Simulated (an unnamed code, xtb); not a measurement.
Pulling on the C1–H3 bond in CH2O (SMILES C=O) (multiplicity 1 held, fragments rigid). Energies count from the point at 1.108 Å.
Geometry at that point (charge 0, multiplicity 1):
```xyz
4

C     -0.5167     0.0983     0.0005
O      0.6610    -0.1258    -0.0006
H     -1.2695    -0.7141     0.0007
H     -0.9186     1.1303     0.0013
```

Restricted levels (R-, RO-) in cc, def2 and unpolarised 6-31G sets keep to the state of the molecule at rest. Unrestricted levels (U-) break spin symmetry where that is lower. Active spaces are followed from a long bond inwards. Levels need not reach the same state.

Correlated levels freeze the cores.

Codes used: the unnamed code with Gaussian orbitals; xtb for the GFN methods. Each number belongs to the level named beside it. The GFN methods have no spin term and hold the electronic entropy of 300 K.

```json
[
 {"level": "GFN2-xTB", "energy at R = 3.544 Å (kJ/mol)": "475.3"},
 {"level": "R-r2SCAN/cc-pVTZ", "energy at R = 3.544 Å (kJ/mol)": "505.7"},
 {"level": "R-SCS-MP2/cc-pVTZ", "energy at R = 3.544 Å (kJ/mol)": "484.6"},
 {"level": "U-CCSD/cc-pVTZ", "energy at R = 3.544 Å (kJ/mol)": "396.5"},
 {"level": "U-CCSD(T)/cc-pVTZ", "energy at R = 3.544 Å (kJ/mol)": "393.6"},
 {"level": "CASSCF(2,2)/cc-pVTZ", "energy at R = 3.544 Å (kJ/mol)": "379.8"},
 {"level": "SC-NEVPT2 on CASSCF(2,2)/cc-pVTZ", "energy at R = 3.544 Å (kJ/mol)": "…"},
 {"level": "FIC-NEVPT4(SD) on CASSCF(2,2)/cc-pVTZ", "energy at R = 3.544 Å (kJ/mol)": "392.0"},
 {"level": "FIC-MRCISD+Q on CASSCF(2,2)/cc-pVTZ", "energy at R = 3.544 Å (kJ/mol)": "396.0"}
]
```

Some entries are withheld; supply them.


- SC-NEVPT2 on CASSCF(2,2)/cc-pVTZ, energy at R = 3.544 Å (kJ/mol): 371.9

Doubts at one or more of the structures used: a restricted determinant that unrestricted orbitals would lower (R-r2SCAN/cc-pVTZ, R-SCS-MP2/cc-pVTZ); a spin-contaminated determinant (U-CCSD/cc-pVTZ, U-CCSD(T)/cc-pVTZ).
